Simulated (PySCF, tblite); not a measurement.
# C3H3NO: protonation, part 2 of 3

tblite 0.8.0 and PySCF 2.14.0. Atoms count from 0.

### Step 12. Single point (C₃H₃NO): wB97X-D3(BJ)/def2-TZVP in diethylether

Geometry: PBE0-D3(BJ)/def2-SVP.

Job settings and geometry (Å):

```
{"job": {"kind": "sp", "xc": "wB97X", "basis": "def2-TZVP", "d3": "d3bj", "grid": 2, "solvent": "diethylether"}, "charge": 0, "multiplicity": 1}
C     -0.834591    -0.533258     0.248507
C     -0.669408     0.738183    -0.202775
O      0.657809     0.938413    -0.383392
C      1.232243    -0.223555    -0.032150
N      0.402467    -1.133716     0.350994
H     -1.755993    -1.052974     0.504497
H     -1.333106     1.566747    -0.431256
H      2.317175    -0.281008    -0.103766
```

What it wrote:

```text
final grid: 71944 points
cycle   1  E = -246.2500417335  dE = -4.320e-04  |g| = 1.783e-02  |ddm| = 1.139e-01
cycle   2  E = -246.2500599328  dE = -1.820e-05  |g| = 1.893e-02  |ddm| = 5.109e-02
cycle   3  E = -246.2501325691  dE = -7.264e-05  |g| = 2.378e-03  |ddm| = 1.070e-02
cycle   4  E = -246.2501348576  dE = -2.288e-06  |g| = 1.599e-03  |ddm| = 1.127e-02
cycle   5  E = -246.2501354610  dE = -6.035e-07  |g| = 2.715e-04  |ddm| = 4.591e-03
cycle   6  E = -246.2501354908  dE = -2.978e-08  |g| = 1.121e-04  |ddm| = 1.097e-03
cycle   7  E = -246.2501354955  dE = -4.750e-09  |g| = 2.678e-05  |ddm| = 2.976e-04
converged SCF energy = -246.2501354955
```

It took 4.9 s on 1 thread of Arm Neoverse V1, shared host; peak memory 0.64 GiB.

### Step 13. Single point (C₃H₄NO+, c1coc[nH+]1): wB97X-D3(BJ)/def2-TZVP in diethylether

Geometry: PBE0-D3(BJ)/def2-SVP.

Job settings and geometry (Å):

```
{"job": {"kind": "sp", "xc": "wB97X", "basis": "def2-TZVP", "d3": "d3bj", "grid": 2, "solvent": "diethylether"}, "charge": 1, "multiplicity": 1}
C     -0.857485    -0.349589     0.396452
C     -0.772440     0.577210    -0.585798
O      0.510652     0.594030    -1.038878
C      1.198561    -0.279029    -0.368939
N      0.418859    -0.873970     0.507509
H     -1.691163    -0.675375     1.014734
H     -1.479049     1.259746    -1.052187
H      2.259963    -0.441487    -0.560244
H      0.714957    -1.600559     1.160040
```

What it wrote:

```text
final grid: 77312 points
cycle   1  E = -246.6721152440  dE = -4.147e-04  |g| = 1.956e-02  |ddm| = 1.042e-01
cycle   2  E = -246.6721168929  dE = -1.649e-06  |g| = 2.175e-02  |ddm| = 2.934e-02
cycle   3  E = -246.6722045956  dE = -8.770e-05  |g| = 1.949e-03  |ddm| = 1.023e-02
cycle   4  E = -246.6722058926  dE = -1.297e-06  |g| = 1.138e-03  |ddm| = 3.871e-03
cycle   5  E = -246.6722062774  dE = -3.849e-07  |g| = 2.381e-04  |ddm| = 1.391e-03
cycle   6  E = -246.6722063063  dE = -2.885e-08  |g| = 8.623e-05  |ddm| = 3.335e-04
cycle   7  E = -246.6722063112  dE = -4.899e-09  |g| = 4.039e-05  |ddm| = 1.471e-04
converged SCF energy = -246.6722063112
```

It took 5.6 s on 1 thread of Arm Neoverse V1, shared host; peak memory 0.67 GiB.

### Step 14. Single point (C3H3NO): wB97X-D3(BJ)/def2-TZVP in acetonitrile

Geometry: PBE0-D3(BJ)/def2-SVP.

Job settings and geometry (Å):

```
{"job": {"kind": "sp", "xc": "wB97X", "basis": "def2-TZVP", "d3": "d3bj", "grid": 2, "solvent": "acetonitrile"}, "charge": 0, "multiplicity": 1}
C     -0.834591    -0.533258     0.248507
C     -0.669408     0.738183    -0.202775
O      0.657809     0.938413    -0.383392
C      1.232243    -0.223555    -0.032150
N      0.402467    -1.133716     0.350994
H     -1.755993    -1.052974     0.504497
H     -1.333106     1.566747    -0.431256
H      2.317175    -0.281008    -0.103766
```

What it wrote:

```text
final grid: 71944 points
cycle   1  E = -246.2524296849  dE = -8.773e-04  |g| = 2.427e-02  |ddm| = 1.584e-01
cycle   2  E = -246.2524919864  dE = -6.230e-05  |g| = 2.436e-02  |ddm| = 7.685e-02
cycle   3  E = -246.2526135504  dE = -1.216e-04  |g| = 3.688e-03  |ddm| = 1.471e-02
cycle   4  E = -246.2526200632  dE = -6.513e-06  |g| = 2.319e-03  |ddm| = 2.056e-02
cycle   5  E = -246.2526213208  dE = -1.258e-06  |g| = 3.885e-04  |ddm| = 6.739e-03
cycle   6  E = -246.2526213810  dE = -6.020e-08  |g| = 1.609e-04  |ddm| = 1.658e-03
cycle   7  E = -246.2526213906  dE = -9.602e-09  |g| = 3.803e-05  |ddm| = 4.756e-04
converged SCF energy = -246.2526213906
```

It took 4.9 s on 1 thread of Arm Neoverse V1, shared host; peak memory 0.64 GiB.

### Step 15. Single point (C₃H₄NO+, c1coc[nH+]1): wB97X-D3(BJ)/def2-TZVP in acetonitrile

Geometry: PBE0-D3(BJ)/def2-SVP.

Job settings and geometry (Å):

```
{"job": {"kind": "sp", "xc": "wB97X", "basis": "def2-TZVP", "d3": "d3bj", "grid": 2, "solvent": "acetonitrile"}, "charge": 1, "multiplicity": 1}
C     -0.857485    -0.349589     0.396452
C     -0.772440     0.577210    -0.585798
O      0.510652     0.594030    -1.038878
C      1.198561    -0.279029    -0.368939
N      0.418859    -0.873970     0.507509
H     -1.691163    -0.675375     1.014734
H     -1.479049     1.259746    -1.052187
H      2.259963    -0.441487    -0.560244
H      0.714957    -1.600559     1.160040
```

What it wrote:

```text
final grid: 77312 points
cycle   1  E = -246.6937835669  dE = -8.402e-04  |g| = 2.618e-02  |ddm| = 1.411e-01
cycle   2  E = -246.6938129587  dE = -2.939e-05  |g| = 2.765e-02  |ddm| = 4.343e-02
cycle   3  E = -246.6939545621  dE = -1.416e-04  |g| = 3.121e-03  |ddm| = 1.336e-02
cycle   4  E = -246.6939584051  dE = -3.843e-06  |g| = 1.727e-03  |ddm| = 6.982e-03
cycle   5  E = -246.6939593141  dE = -9.089e-07  |g| = 3.367e-04  |ddm| = 2.210e-03
cycle   6  E = -246.6939593778  dE = -6.375e-08  |g| = 1.326e-04  |ddm| = 4.937e-04
cycle   7  E = -246.6939593898  dE = -1.193e-08  |g| = 6.095e-05  |ddm| = 2.380e-04
cycle   8  E = -246.6939593919  dE = -2.181e-09  |g| = 1.573e-05  |ddm| = 1.121e-04
converged SCF energy = -246.6939593919
```

It took 6 s on 1 thread of Arm Neoverse V1, shared host; peak memory 0.67 GiB.

### Step 16. Relaxing the molecule with GFN2-xTB

This step treats C₃H₄NO+, `c1c[oH+]cn1`.

Job settings and geometry (Å):

```
{"job": {"kind": "relax", "xc": "GFN2-xTB", "basis": "xTB"}, "charge": 1, "multiplicity": 1}
C     -0.818300    -0.539400     0.243200
C     -0.680100     0.746800    -0.225800
O      0.675300     0.930800    -0.380200
C      1.229700    -0.208900    -0.052800
N      0.399200    -1.137600     0.362300
H     -1.767000    -1.054700     0.495700
H     -1.332700     1.572600    -0.442300
H      2.328600    -0.272000    -0.098700
H      0.621900     1.654900     0.289800
```

What it wrote:

```text
step      E/eV     max force
  0    -404.89696    4.756
  1    -405.30509    1.481
  2    -405.37845    1.223
  3    -405.47283    0.920
  4    -405.53401    0.828
  5    -405.58508    0.664
  6    -405.62505    0.662
  7    -405.66352    0.620
  8    -405.69456    0.505
  9    -405.70965    0.320
 10    -405.72204    0.312
 11    -405.73111    0.344
 12    -405.74265    0.318
 13    -405.75339    0.285
 14    -405.76515    0.364
 15    -405.77797    0.334
 16    -405.78549    0.341
 17    -405.79321    0.216
 18    -405.79792    0.250
 19    -405.80582    0.230
 20    -405.80999    0.244
 21    -405.81329    0.168
 22    -405.81465    0.112
 23    -405.81583    0.109
 24    -405.81708    0.161
 25    -405.81746    0.200
 26    -405.81850    0.086
 27    -405.81868    0.049
 28    -405.81885    0.052
 29    -405.81895    0.064
 30    -405.81914    0.061
 31    -405.81923    0.032
 32    -405.81930    0.026
 33    -405.81936    0.024
 34    -405.81940    0.025
 35    -405.81942    0.015
 36    -405.81944    0.011
 37    -405.81946    0.017
 38    -405.81948    0.021
 39    -405.81949    0.016
 40    -405.81950    0.006
```

Relaxation path: (not every step is listed)

| step | energy from step 0 (eV) | largest force (eV/Å) |
| --- | --- | --- |
| 0 | 0.0000 | 4.7559 |
| 1 | -0.4081 | 1.4806 |
| 2 | -0.4815 | 1.2228 |
| 3 | -0.5759 | 0.9201 |
| 4 | -0.6371 | 0.8276 |
| 5 | -0.6881 | 0.6640 |
| 6 | -0.7281 | 0.6616 |
| 7 | -0.7666 | 0.6203 |
| 8 | -0.7976 | 0.5051 |
| 10 | -0.8251 | 0.3117 |
| 12 | -0.8457 | 0.3183 |
| 14 | -0.8682 | 0.3640 |
| 16 | -0.8885 | 0.3410 |
| 18 | -0.9010 | 0.2499 |
| 20 | -0.9130 | 0.2436 |
| 22 | -0.9177 | 0.1120 |
| 24 | -0.9201 | 0.1611 |
| 26 | -0.9215 | 0.0856 |
| 28 | -0.9219 | 0.0520 |
| 30 | -0.9222 | 0.0608 |
| 32 | -0.9223 | 0.0258 |
| 34 | -0.9224 | 0.0247 |
| 35 | -0.9225 | 0.0149 |
| 36 | -0.9225 | 0.0108 |
| 37 | -0.9225 | 0.0171 |
| 38 | -0.9225 | 0.0214 |
| 39 | -0.9225 | 0.0155 |
| 40 | -0.9225 | 0.0064 |

Close pairs (by a distance rule), those that changed most:

```csv
bond,before (Å),after (Å),change (Å)
O2–C3,1.309,1.437,+0.128
C3–N4,1.313,1.251,-0.062
C0–H5,1.109,1.073,-0.035
C3–H7,1.102,1.072,-0.029
C0–C1,1.376,1.348,-0.028
C1–O2,1.377,1.395,+0.018
C0–N4,1.362,1.374,+0.012
O2–H8,0.988,0.982,-0.006
```

The final coordinates are the input of the step that follows.

### Step 17. Harmonic vibrations with GFN2-xTB

Job settings and geometry (Å):

```
{"job": {"kind": "ir", "xc": "GFN2-xTB", "basis": "xTB"}, "charge": 1, "multiplicity": 1}
C     -0.879642    -0.581848     0.162495
C     -0.763146     0.741022    -0.070625
O      0.604789     1.007194    -0.127087
C      1.243177    -0.261619     0.091555
N      0.371032    -1.143811     0.252396
H     -1.758674    -1.187282     0.275523
H     -1.460906     1.543806    -0.207503
H      2.313830    -0.323906     0.094804
H      0.986168     1.899015    -0.280212
```

What it wrote:

```text
mode    cm-1     km/mol
  1     185.8    203.91
  2     530.1      0.58
  3     619.2     11.96
  4     636.4     96.64
  5     745.7     13.27
  6     783.8     58.51
  7     813.7      5.88
  8     820.9     21.62
  9     866.6     14.99
 10     918.7     88.28
 11    1049.2      1.43
 12    1059.7      7.48
 13    1084.7      4.69
 14    1105.2     69.14
 15    1258.0      5.47
 16    1483.6     18.21
 17    1621.8     64.98
 18    3155.6     35.50
 19    3162.1     71.74
 20    3168.3    133.22
 21    3182.3     81.08
ZPE 168.981  H(298)-E 183.219  G(298)-E 98.384 kJ/mol  S 284.54 J/(mol K)
```

The strongest bands and the atoms that carry them (share of the mass-weighted mode):

| cm⁻¹ | km/mol | atoms |
| --- | --- | --- |
| 186 | 203.9 | H8 79 %, O2 18 % |
| 636 | 96.6 | C3 46 %, O2 30 %, H8 18 % |
| 919 | 88.3 | C1 32 %, H8 31 %, O2 19 % |
| 1105 | 69.1 | H8 35 %, O2 31 %, H6 11 %, C1 10 % |
| 1622 | 65.0 | N4 44 %, C3 42 % |
| 3162 | 71.7 | H7 79 % |
| 3168 | 133.2 | H8 37 %, H5 32 %, H6 22 % |
| 3182 | 81.1 | H8 45 %, H6 25 %, H5 11 %, H7 10 % |

### Step 18. Relaxing the molecule at PBE0-D3(BJ)/def2-SVP

This step treats C₃H₄NO+, `c1c[oH+]cn1`.

Settings changed since step 17:

```diff
@@ -1,2 +1,2 @@
-{"job": {"kind": "ir", "xc": "GFN2-xTB", "basis": "xTB"}, "charge": 1, "multiplicity": 1}
+{"job": {"xc": "PBE0", "basis": "def2-SVP", "d3": "d3bj", "grid": 1, "kind": "geom"}, "charge": 1, "multiplicity": 1}
 C     -0.879642    -0.581848     0.162495
```

What it wrote:

```text
step   0  E = -245.87140347  max force = 0.018119
step   1  E = -245.87413904  max force = 0.006389
step   2  E = -245.87430442  max force = 0.000586
step   3  E = -245.87430560  max force = 0.000353
optimisation converged
```

Wall time 8.9 s (1 thread of Arm Neoverse V1, shared host); peak memory 0.4 GiB.

Along the way:

```
step  energy from step 0 (eV)  largest force component (eV/Å)
   0                   0.0000                          0.9317
   1                  -0.0744                          0.3285
   2                  -0.0789                          0.0301
   3                  -0.0790                          0.0182
```

Distances of close pairs at the start and the end, largest changes first:

```
 bond  before (Å)  after (Å)  change (Å)
O2–C3       1.437      1.467      +0.030
C3–H7       1.072      1.091      +0.019
C1–O2       1.395      1.413      +0.018
C0–N4       1.374      1.392      +0.018
C0–H5       1.073      1.090      +0.016
C1–H6       1.072      1.088      +0.016
C0–C1       1.348      1.343      -0.006
C3–N4       1.251      1.248      -0.003
```

The final coordinates are the input of the step that follows.

```
                         at the end point                value
  point group (found at 0.08 Å tolerance)                   Cs
rotational constants (GHz, main isotopes)  9.379, 9.038, 4.603
```

### Step 19. Harmonic vibrations (C₃H₄NO+, c1c[oH+]cn1): PBE0-D3(BJ)/def2-SVP

Job settings and geometry (Å):

```
{"job": {"xc": "PBE0", "basis": "def2-SVP", "d3": "d3bj", "grid": 2, "kind": "hessian"}, "charge": 1, "multiplicity": 1}
C     -0.884749    -0.586673     0.154642
C     -0.791905     0.735071    -0.062945
O      0.595409     0.997629    -0.115121
C      1.260318    -0.293144     0.096685
N      0.378256    -1.164120     0.244046
H     -1.792775    -1.179933     0.258910
H     -1.462069     1.580665    -0.203751
H      2.351255    -0.267669     0.084058
H      0.998242     1.881758    -0.256109
```

What it wrote:

```text
coarse grid: 7888 points
cycle   1  E = -245.7813333375  dE =  1.293e+00  |g| = 4.361e-01  |ddm| = 3.235e+00
cycle   2  E = -245.6664398896  dE =  1.149e-01  |g| = 8.490e-01  |ddm| = 1.205e+00
cycle   3  E = -245.8343249099  dE = -1.679e-01  |g| = 9.330e-02  |ddm| = 7.637e-01
cycle   4  E = -245.8355826549  dE = -1.258e-03  |g| = 4.674e-02  |ddm| = 8.428e-02
cycle   5  E = -245.8359791614  dE = -3.965e-04  |g| = 1.185e-02  |ddm| = 3.750e-02
cycle   6  E = -245.8360061869  dE = -2.703e-05  |g| = 3.104e-03  |ddm| = 1.014e-02
cycle   7  E = -245.8360083088  dE = -2.122e-06  |g| = 1.023e-03  |ddm| = 3.175e-03
final grid: 77312 points
cycle   8  E = -245.8743180030  dE = -1.291e-05  |g| = 9.481e-03  |ddm| = 1.857e-02
cycle   9  E = -245.8742856178  dE =  3.239e-05  |g| = 1.588e-02  |ddm| = 1.758e-02
cycle  10  E = -245.8743358719  dE = -5.025e-05  |g| = 2.132e-03  |ddm| = 1.177e-02
cycle  11  E = -245.8743369221  dE = -1.050e-06  |g| = 4.129e-04  |ddm| = 1.922e-03
cycle  12  E = -245.8743369584  dE = -3.632e-08  |g| = 8.948e-05  |ddm| = 3.793e-04
cycle  13  E = -245.8743369600  dE = -1.575e-09  |g| = 2.585e-05  |ddm| = 8.154e-05
cycle  14  E = -245.8743369601  dE = -1.155e-10  |g| = 1.381e-05  |ddm| = 3.228e-05
cycle  15  E = -245.8743369602  dE = -4.763e-11  |g| = 4.698e-07  |ddm| = 1.234e-05
converged SCF energy = -245.8743369602

mode    cm-1
  1     197.3
  2     543.9
  3     615.0
  4     621.8
  5     720.1
  6     791.9
  7     844.0
  8     891.8
  9     932.1
 10     953.0
 11    1123.5
 12    1142.9
 13    1220.8
 14    1303.2
 15    1343.0
 16    1624.1
 17    1732.5
 18    3289.7
 19    3303.0
 20    3324.3
 21    3656.5
ZPE 180.482  H(298)-E 194.449  G(298)-E 109.967 kJ/mol  S 283.36 J/(mol K)
```

Wall time 70 s (1 thread of Arm Neoverse V1, shared host); peak memory 1.3 GiB.

Zero-point energy 180.48 kJ/mol (xTB gave 168.98).

### Step 20. Single point (C₃H₄NO+, c1c[oH+]cn1): wB97X-D3(BJ)/def2-TZVP

Geometry: PBE0-D3(BJ)/def2-SVP.

Settings changed since step 19:

```diff
@@ -1,2 +1,2 @@
-{"job": {"xc": "PBE0", "basis": "def2-SVP", "d3": "d3bj", "grid": 2, "kind": "hessian"}, "charge": 1, "multiplicity": 1}
+{"job": {"kind": "sp", "xc": "wB97X", "basis": "def2-TZVP", "d3": "d3bj", "grid": 2}, "charge": 1, "multiplicity": 1}
 C     -0.884749    -0.586673     0.154642
```

What it wrote:

```text
coarse grid: 7888 points
cycle   1  E = -246.4282318434  dE =  1.544e+00  |g| = 5.379e-01  |ddm| = 2.281e+00
cycle   2  E = -246.4429064012  dE = -1.467e-02  |g| = 5.853e-01  |ddm| = 7.270e-01
cycle   3  E = -246.5106765546  dE = -6.777e-02  |g| = 9.725e-02  |ddm| = 3.329e-01
cycle   4  E = -246.5124413559  dE = -1.765e-03  |g| = 3.666e-02  |ddm| = 7.297e-02
cycle   5  E = -246.5127208644  dE = -2.795e-04  |g| = 1.239e-02  |ddm| = 3.127e-02
cycle   6  E = -246.5127554283  dE = -3.456e-05  |g| = 3.446e-03  |ddm| = 1.011e-02
cycle   7  E = -246.5127608871  dE = -5.459e-06  |g| = 1.255e-03  |ddm| = 5.560e-03
final grid: 77312 points
cycle   8  E = -246.5028520533  dE = -4.319e-05  |g| = 5.054e-03  |ddm| = 3.219e-02
cycle   9  E = -246.5028518004  dE =  2.529e-07  |g| = 5.287e-03  |ddm| = 4.443e-03
cycle  10  E = -246.5028560564  dE = -4.256e-06  |g| = 4.718e-04  |ddm| = 2.053e-03
cycle  11  E = -246.5028560925  dE = -3.613e-08  |g| = 3.061e-04  |ddm| = 5.399e-04
cycle  12  E = -246.5028561136  dE = -2.109e-08  |g| = 6.093e-05  |ddm| = 1.872e-04
cycle  13  E = -246.5028561149  dE = -1.312e-09  |g| = 1.836e-05  |ddm| = 9.155e-05
converged SCF energy = -246.5028561149
```

Run time: 5.8 s. Hardware: 1 thread of Arm Neoverse V1, shared host; peak memory 0.62 GiB.

### Step 21. Single point (C3H4NO+, c1c[oH+]cn1): wB97X-D3(BJ)/def2-TZVP in diethylether

Geometry: PBE0-D3(BJ)/def2-SVP.

Settings changed since step 20:

```diff
@@ -1,2 +1,2 @@
-{"job": {"kind": "sp", "xc": "wB97X", "basis": "def2-TZVP", "d3": "d3bj", "grid": 2}, "charge": 1, "multiplicity": 1}
+{"job": {"kind": "sp", "xc": "wB97X", "basis": "def2-TZVP", "d3": "d3bj", "grid": 2, "solvent": "diethylether"}, "charge": 1, "multiplicity": 1}
 C     -0.884749    -0.586673     0.154642
```

What it wrote:

```text
final grid: 77312 points
cycle   1  E = -246.5880229641  dE = -1.338e-03  |g| = 4.206e-02  |ddm| = 2.053e-01
cycle   2  E = -246.5879425042  dE =  8.046e-05  |g| = 4.985e-02  |ddm| = 7.279e-02
cycle   3  E = -246.5884269661  dE = -4.845e-04  |g| = 3.231e-03  |ddm| = 2.484e-02
cycle   4  E = -246.5884310506  dE = -4.085e-06  |g| = 1.838e-03  |ddm| = 1.359e-02
cycle   5  E = -246.5884319104  dE = -8.597e-07  |g| = 4.847e-04  |ddm| = 4.700e-03
cycle   6  E = -246.5884319719  dE = -6.151e-08  |g| = 1.247e-04  |ddm| = 1.276e-03
cycle   7  E = -246.5884319765  dE = -4.592e-09  |g| = 4.660e-05  |ddm| = 3.074e-04
converged SCF energy = -246.5884319765
```

Run time: 5.3 s. Hardware: 1 thread of Arm Neoverse V1, shared host; peak memory 0.68 GiB.

### Step 22. Single point (C₃H₄NO+, c1c[oH+]cn1): wB97X-D3(BJ)/def2-TZVP in acetonitrile

Geometry: PBE0-D3(BJ)/def2-SVP.

Settings changed since step 21:

```diff
@@ -1,2 +1,2 @@
-{"job": {"kind": "sp", "xc": "wB97X", "basis": "def2-TZVP", "d3": "d3bj", "grid": 2, "solvent": "diethylether"}, "charge": 1, "multiplicity": 1}
+{"job": {"kind": "sp", "xc": "wB97X", "basis": "def2-TZVP", "d3": "d3bj", "grid": 2, "solvent": "acetonitrile"}, "charge": 1, "multiplicity": 1}
 C     -0.884749    -0.586673     0.154642
```

What it wrote:

```text
final grid: 77312 points
cycle   1  E = -246.6131359747  dE = -2.796e-03  |g| = 5.621e-02  |ddm| = 2.782e-01
cycle   2  E = -246.6131245522  dE =  1.142e-05  |g| = 6.303e-02  |ddm| = 1.100e-01
cycle   3  E = -246.6138980475  dE = -7.735e-04  |g| = 5.559e-03  |ddm| = 3.215e-02
cycle   4  E = -246.6139119112  dE = -1.386e-05  |g| = 2.905e-03  |ddm| = 2.496e-02
cycle   5  E = -246.6139141155  dE = -2.204e-06  |g| = 6.994e-04  |ddm| = 7.580e-03
cycle   6  E = -246.6139142529  dE = -1.374e-07  |g| = 1.981e-04  |ddm| = 1.881e-03
cycle   7  E = -246.6139142658  dE = -1.291e-08  |g| = 7.878e-05  |ddm| = 5.192e-04
cycle   8  E = -246.6139142679  dE = -2.041e-09  |g| = 2.007e-05  |ddm| = 1.982e-04
converged SCF energy = -246.6139142679
```

Wall time 5.8 s (1 thread of Arm Neoverse V1, shared host); peak memory 0.68 GiB.

### Step 23. Protonation: wB97X-D3(BJ)/def2-TZVP

This step combines the energies above: geometries from PBE0-D3(BJ)/def2-SVP, zero-point and thermal terms from PBE0-D3(BJ)/def2-SVP.

Job settings and geometry (Å):

```
{"job": {"kind": "pa", "geom": {"xc": "PBE0", "basis": "def2-SVP", "d3": "d3bj", "grid": 1}, "hess": 1, "level": {"xc": "wB97X", "basis": "def2-TZVP", "d3": "d3bj", "solvents": ["diethylether", "acetonitrile"]}}, "charge": 0, "multiplicity": 1}
C     -0.834591    -0.533258     0.248507
C     -0.669408     0.738183    -0.202775
O      0.657809     0.938413    -0.383392
C      1.232243    -0.223555    -0.032150
N      0.402467    -1.133716     0.350994
H     -1.755993    -1.052974     0.504497
H     -1.333106     1.566747    -0.431256
H      2.317175    -0.281008    -0.103766
```

Output (the driver's rows laid out field by field):

```text
protonation site by site, wB97X-D3(BJ)/def2-TZVP // PBE0-D3(BJ)/def2-SVP

row 1
  formula                 C3H4NO
  charge                  1
  multiplicity            1
  smiles                  c1coc[nH+]1
  kept                    yes
  pieces                  1
  point_group             Cs
  atom                    4
  element                 N
  electronic              917.82
  enthalpy                888.81
  free_energy             856.89
  solution                diethylether 1047.21, acetonitrile 1097.8
  share_gas               1.0
  share_solution          diethylether 1.0, acetonitrile 1.0

row 2
  formula                 C3H4NO
  charge                  1
  multiplicity            1
  smiles                  c1c[oH+]cn1
  kept                    yes
  pieces                  1
  point_group             Cs
  atom                    2
  element                 O
  electronic              677.99
  enthalpy                657.58
  free_energy             629.27
  solution                diethylether 839.48, acetonitrile 899.86
  share_gas               1.326e-40
  share_solution          diethylether 4.048e-37, acetonitrile 2.101e-35
```

It took 4.7 min on 1 thread of Arm Neoverse V1, shared host; peak memory 0.68 GiB.

Energy given off on adding a proton (kJ/mol, gas phase, 298 K for the thermal columns):

| site | product | electronic | enthalpy | free energy |
| --- | --- | --- | --- | --- |
| N4 | c1coc[nH+]1 | 917.8 | 888.8 | 856.9 |
| O2 | c1c[oH+]cn1 | 678.0 | 657.6 | 629.3 |

Free energies in a continuum (kJ/mol, same sign; the bare proton is left unsolvated, so these are no solution acidities or basicities): acetonitrile: N4 1097.8, O2 899.9; diethylether: N4 1047.2, O2 839.5.

(Part 2 of 3 ends here.)
